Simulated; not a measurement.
Rock-salt TiN was calculated with revPBE (plane waves, PAW).

Run with plane-wave cutoff 520 eV, 16×16×16 k mesh, Fermi–Dirac smearing 0.1 eV, perturbation theory, no spin polarisation, scalar-relativistic PAW data made under PBE.

Computed at the level's own relaxed cell.

Harmonic phonon frequencies (cm⁻¹; i marks an imaginary mode):

```csv
q point,frequencies
Γ,0 0 0 491 491 491
X,(withheld)
U,223 266 281 514 526 534
L,(withheld)
```

### Question
What belongs in the gaps?

### Answer

- X, frequencies: 251 251 288 507 507 533
- L, frequencies: 176 176 260 514 514 575

No imaginary mode appears at these points.
